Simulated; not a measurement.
A run for the program: R-B3LYP/def2-TZVPPD on PH3 (SMILES P) with ghost functions. Files ending in .json are basis or fitting sets from the Basis Set Exchange.

Input:
```yaml
crystal:
  periodic: [false, false, false]
  atoms:
    - {symbol: P, position_ang: [-0.46235262, 0.14106042, 2.92313964]}
    - {symbol: H, position_ang: [0.17336474, -0.57601463, 3.96558012]}
    - {symbol: H, position_ang: [-0.58983258, 1.33636335, 3.67149676]}
    - {symbol: H, position_ang: [-1.75985579, -0.32805450, 3.23948964]}
basis:
  gaussian:
    orbitals: def2-TZVPPD.json
    ghost_atoms:
      - {symbol: O, position_ang: [0.26315868, -0.07788423, -0.54251780]}
      - {symbol: H, position_ang: [0.12421123, 0.00005789, 0.41181916]}
      - {symbol: H, position_ang: [1.14486876, 0.27479035, -0.69841306]}
hamiltonian:
  xc: {name: B3LYP}
scf: {lower_state_search: off}
```

Output:

```
WARN dft: RAYON_NUM_THREADS=2 ignored (pool sized by the plan → 2); use --threads N
Functional definition: B3LYP
these checks for a lower state are left out or cut short: stability, starts, cluster_reference, orbital_swaps, neighbouring_geometries, increment
integrals: 0.06 GiB planned
798 factors; their error is unknown
mean field: 0.57 GiB planned
mean field evaluation 1: about -9337.7908 eV, gradient 1.3e1 eV
mean field evaluation 2: about -9338.0661 eV, gradient 1.1e1 eV
mean field evaluation 4: about -9338.3347 eV, gradient 3.5e-1 eV
mean field evaluation 8: about -9338.3429 eV, gradient 4.1e-3 eV
mean field -9338.34286065 eV, -343.1777703728 hartree, gradient 2.6e-6 eV, S^2 0.000000; 0 other end points of the search recorded, 0 dependent functions left out
reference -9338.34308904 eV, -343.1777787661 hartree; 9, 9 occupied and 164, 164 virtual orbitals, 798 factors
Total energy: -9338.34308904 eV, -343.1777787661 hartree
Checks for a lower state left out: stability, starts, cluster_reference, orbital_swaps, neighbouring_geometries, increment
```

The run converged.

Cost: roughly 1.6 core-seconds.
